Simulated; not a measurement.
The Al1–H2 bond of AlH is stretched (multiplicity 1).


Frozen-core correlation.

Programs: an electronic-structure code (Gaussian basis) for Hartree–Fock, density functionals and correlated methods. Each number belongs to the level named beside it.

FIC-MRCISD+Q on CASSCF(4,5)/cc-pV(T+d)Z, total energies (hartree):

```
R (Å)       CASSCF       MRCISD  weight c² of the reference
-----  -----------  -----------  --------------------------
1.662  -242.507921  -242.545255                     0.97275
2.909  -242.438524  -242.468593                     0.96880
6.648  -242.399489  -242.429540                     0.96067
```

Problem. Add the Davidson correction (E_MRCISD − E_CASSCF)(1 − c²)/c² and give the energies above the first point at the three levels.

Solution. 
Corrections (hartree): -0.001046, -0.000968, -0.001230. Above the first point (kcal/mol):
- R = 2.909 Å: CASSCF 43.5, MRCISD 48.1, with the correction 48.2
- R = 6.648 Å: CASSCF 68.0, MRCISD 72.6, with the correction 72.5

The program is a quantum-chemistry and plane-wave code.
